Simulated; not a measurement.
Job for the program: U-CCSD(T)/6-31G on H2O (SMILES O), a point of a bond scan (R = 3.081 Å).

Input:
```yaml
crystal:
  periodic: [false, false, false]
  atoms:
    - {symbol: O, position_ang: [-0.00055017, 0.11688585, 0.00000000]}
    - {symbol: H, position_ang: [-2.43977020, -1.76481037, 0.00000000]}
    - {symbol: H, position_ang: [2.45627524, -1.74176525, 0.00000000]}
basis:
  gaussian:
    orbitals: 6-31G
correlation: {method: ccsd_t, electrons: outside_noble_gas}
scf: {omitted_lower_state_checks: [cluster_reference]}
magnetization: {spin_polarized: true, initial_magnetization: 0}
```

Predict the final total energy.

-75.8354 hartree (reference determinant -75.7770, T1 diagnostic 0.004). Its determinant has ⟨S²⟩ = 2.00, a mixture of spin states.
